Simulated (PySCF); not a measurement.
Homolysis of single bonds, series B CH3-SiH3. Isolated molecules, 0 K electronic values unless said otherwise. Strings in code marks are SMILES.

Computed with ωB97X-D3(BJ)/def2-TZVP // B3LYP-D3(BJ)/def2-TZVP (PySCF). 

```csv
species,dipole moment (D)
whole molecule (`CB(C)C`),0.08
radical fragment (`C[B]C`),___
whole molecule (`CB(C)[SiH3]`),1.33
radical fragment (`C[B][SiH3]`),1.53
radical fragment (`[SiH3]`),0.03
whole molecule (`[SiH3]B(C)[SiH3]`),1.30
```

Problem. What belongs in the gaps?

Solution. 
- radical fragment (`C[B]C`), dipole moment (D): 1.12
